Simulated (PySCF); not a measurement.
PySCF input (CCSD(T)/cc-pVDZ):

```python
from pyscf import gto, scf, mp, cc as ccmod

mol = gto.M(
    atom='''
    S    -0.00000000   -0.00000000   -1.55270754
    C     0.00000000    0.00000000    0.00000000
    S     0.00000000    0.00000000    1.55270754
    ''',
    basis='cc-pvdz',
    charge=0,
    spin=0,
    verbose=4,
)

mf = scf.RHF(mol)
mf.conv_tol = 1e-10
mf.max_cycle = 100
mf.kernel()
mp2 = mp.MP2(mf, frozen=11).run()
cc = ccmod.CCSD(mf, frozen=11)
cc.max_cycle = 100
cc.kernel()
et = cc.ccsd_t()
print(f'E(CCSD(T)) = {cc.e_tot + et:.9f}')
```

Output:

```
PySCF version 2.14.0

[INPUT] verbose = 4
[INPUT] num. atoms = 3
[INPUT] num. electrons = 38
[INPUT] charge = 0
[INPUT] spin (= nelec alpha-beta = 2S) = 0
[INPUT] symmetry False subgroup None
[INPUT] Mole.unit = angstrom
[INPUT] Symbol           X                Y                Z      unit          X                Y                Z       unit  Magmom
[INPUT]  1 S      0.000000000000   0.000000000000  -1.552707540000 AA    0.000000000000   0.000000000000  -2.934192002147 Bohr   0.0
[INPUT]  2 C      0.000000000000   0.000000000000   0.000000000000 AA    0.000000000000   0.000000000000   0.000000000000 Bohr   0.0
[INPUT]  3 S      0.000000000000   0.000000000000   1.552707540000 AA    0.000000000000   0.000000000000   2.934192002147 Bohr   0.0

nuclear repulsion = 109.058984471989
number of shells = 15
number of NR pGTOs = 108
number of NR cGTOs = 50
basis = cc-pvdz
ecp = {}

******** <class 'pyscf.scf.hf.RHF'> ********
method = RHF
initial guess = minao
damping factor = 0
level_shift factor = 0
DIIS = <class 'pyscf.scf.diis.CDIIS'>
diis_start_cycle = 1
diis_space = 8
diis_damp = 0
SCF conv_tol = 1e-10
SCF conv_tol_grad = None
SCF max_cycles = 100
direct_scf = True
direct_scf_tol = 1e-13
Set gradient conv threshold to 1e-05
Initial guess from minao.
init E= -833.43075349829
  HOMO = -0.301925040647525  LUMO = 0.00868308171844525  gap/eV = 8.45208
cycle= 1 E= -832.848865277564  delta_E= 0.582  |g|= 0.505  |ddm|= 1.91
  HOMO = -0.396815919722363  LUMO = -0.0083998630265315  gap/eV = 10.56934
cycle= 2 E= -832.868332113504  delta_E= -0.0195  |g|= 0.47  |ddm|= 0.697
  HOMO = -0.374735086099835  LUMO = 0.0556757389622867  gap/eV = 11.71208
cycle= 3 E= -832.925477307055  delta_E= -0.0571  |g|= 0.0317  |ddm|= 0.315
  HOMO = -0.36932107704492  LUMO = 0.0630216649758234  gap/eV = 11.76465
cycle= 4 E= -832.925988781667  delta_E= -0.000511  |g|= 0.00636  |ddm|= 0.0734
  HOMO = -0.371348399474217  LUMO = 0.0608011416917229  gap/eV = 11.75939
cycle= 5 E= -832.926004996654  delta_E= -1.62e-05  |g|= 0.00129  |ddm|= 0.0082
  HOMO = -0.371348234873246  LUMO = 0.060713751842726  gap/eV = 11.75701
cycle= 6 E= -832.926005856326  delta_E= -8.6e-07  |g|= 0.000384  |ddm|= 0.00184
  HOMO = -0.37137830616797  LUMO = 0.0607347352334791  gap/eV = 11.75839
cycle= 7 E= -832.926005971081  delta_E= -1.15e-07  |g|= 6.61e-05  |ddm|= 0.00106
  HOMO = -0.371379430538196  LUMO = 0.0607264563732478  gap/eV = 11.75820
cycle= 8 E= -832.926005973164  delta_E= -2.08e-09  |g|= 4.25e-06  |ddm|= 0.000191
  HOMO = -0.371380303123011  LUMO = 0.0607256961507615  gap/eV = 11.75820
cycle= 9 E= -832.926005973175  delta_E= -1.06e-11  |g|= 4.46e-07  |ddm|= 1.4e-05
  HOMO = -0.371380317445156  LUMO = 0.0607257715496966  gap/eV = 11.75821
Extra cycle  E= -832.926005973175  delta_E= -2.27e-13  |g|= 1.54e-07  |ddm|= 1.06e-06
converged SCF energy = -832.926005973175

******** <class 'pyscf.mp.mp2.RMP2'> ********
nocc = 8, nmo = 39
frozen orbitals 11
E(RMP2) = -833.318938985177  E_corr = -0.39293301200158
E(SCS-RMP2) = -833.301706715616  E_corr = -0.375700742440474
E_corr(same-spin) = -0.110560236878563
E_corr(oppo-spin) = -0.282372775123017

******** <class 'pyscf.cc.ccsd.CCSD'> ********
CC2 = 0
CCSD nocc = 8, nmo = 39
frozen orbitals 11
max_cycle = 100
direct = 0
conv_tol = 1e-07
conv_tol_normt = 1e-05
diis_space = 6
diis_start_cycle = 0
diis_start_energy_diff = 1e+09
Init t2, MP2 energy = -833.318938985654  E_corr(MP2) -0.392933012479285
Init E_corr(CCSD) = -0.392933012479294
cycle = 1  E_corr(CCSD) = -0.386160223405502  dE = 0.00677278907  norm(t1,t2) = 0.0819337
cycle = 2  E_corr(CCSD) = -0.403949682804409  dE = -0.0177894594  norm(t1,t2) = 0.0300859
cycle = 3  E_corr(CCSD) = -0.402381398317383  dE = 0.00156828449  norm(t1,t2) = 0.0166303
cycle = 4  E_corr(CCSD) = -0.404310493307852  dE = -0.00192909499  norm(t1,t2) = 0.00579839
cycle = 5  E_corr(CCSD) = -0.404417483422955  dE = -0.000106990115  norm(t1,t2) = 0.00117213
cycle = 6  E_corr(CCSD) = -0.404272020025746  dE = 0.000145463397  norm(t1,t2) = 0.00032079
cycle = 7  E_corr(CCSD) = -0.40427304040371  dE = -1.02037796e-06  norm(t1,t2) = 6.71004e-05
cycle = 8  E_corr(CCSD) = -0.404275457997445  dE = -2.41759373e-06  norm(t1,t2) = 2.08125e-05
cycle = 9  E_corr(CCSD) = -0.404274463792309  dE = 9.94205136e-07  norm(t1,t2) = 6.37941e-06
cycle = 10  E_corr(CCSD) = -0.404274449572515  dE = 1.42197948e-08  norm(t1,t2) = 1.9982e-06
CCSD converged
E(CCSD) = -833.3302804227476  E_corr = -0.4042744495725146
CCSD(T) correction = -0.0225087630109126
E(CCSD(T)) = -833.352789186
```
